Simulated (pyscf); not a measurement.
**Substitution at C: methyltrichlorosilane (H₃C–Si(Cl)(Cl)–Cl) + methyl (CH₃•) -> ethane (H₃C–CH₃) + Cl–Si•(Cl)–Cl**

Gas phase, doublet surface, charge 0. Bonds broken: C1–Si2. Bonds formed: C1–C9. PySCF, gas phase, ωB97X-D3(BJ)/def2-SVP geometries.

Transition state (Å):

```xyz
12

C     -0.6683     0.4270     0.2767
Si    -1.9369    -1.3450     0.1180
Cl    -1.2800    -2.6070    -1.3828
Cl    -3.8949    -0.8351    -0.3097
Cl    -1.9448    -2.4246     1.8819
H     -1.5439     1.0599     0.1021
H     -0.4000     0.1335     1.2962
H     -0.0756     0.0676    -0.5701
C      0.4699     2.0145     0.4181
H      0.3776     2.5342    -0.5438
H      0.0683     2.5956     1.2577
H      1.4837     1.6388     0.6049
```

One imaginary mode, 1116i cm⁻¹; descent along it reached the two sides named.

```tsv
bond	change	reactant side (Å)	saddle	product side
C1–Si2	breaks	1.845	2.185	3.5
C1–C9	forms	3.5	1.958	1.527
```

Electronic energies relative to the separated reactants (kcal/mol):

```json
[
 {"level": "ωB97X-D3(BJ)/def2-TZVP", "barrier": "41.9", "reaction energy": "+0.7", "reverse barrier": "41.1"},
 {"level": "PBE/def2-TZVP", "barrier": "29.3", "reaction energy": "-6.1", "reverse barrier": "35.4"},
 {"level": "r²SCAN/def2-TZVP", "barrier": "36.5", "reaction energy": "+0.2", "reverse barrier": "36.2"},
 {"level": "B3LYP-D3(BJ)/def2-TZVP", "barrier": "36.4", "reaction energy": "-1.3", "reverse barrier": "37.7"},
 {"level": "PBE0-D3(BJ)/def2-TZVP", "barrier": "35.7", "reaction energy": "-1.8", "reverse barrier": "37.5"},
 {"level": "M06-2X/def2-TZVP", "barrier": "38.0", "reaction energy": "-2.5", "reverse barrier": "40.4"},
 {"level": "ωB97M-D3(BJ)/def2-TZVP", "barrier": "40.6", "reaction energy": "+0.9", "reverse barrier": "39.6"},
 {"level": "HF/def2-TZVP", "barrier": "62.3", "reaction energy": "+5.7", "reverse barrier": "56.6"}
]
```

With ωB97M-D3(BJ)/def2-TZVP energies and thermal terms (ideal gas, 1 atm, RRHO with modes under 100 cm⁻¹ raised to 100, one conformer, R ln 2 for rigid chiral ones), in kcal/mol:

```
T (K)   ΔH‡   ΔG‡    ΔH    ΔG
-----  ----  ----  ----  ----
298    42.7  52.4  +4.7  +4.5
600    42.6  62.3  +3.3  +5.0
900    42.9  72.1  +2.5  +6.0
1200   43.3  81.7  +2.1  +7.2
```

This is the saddle that the search found; another between the same sides may lie lower. The angle at the attacked C is 180°.
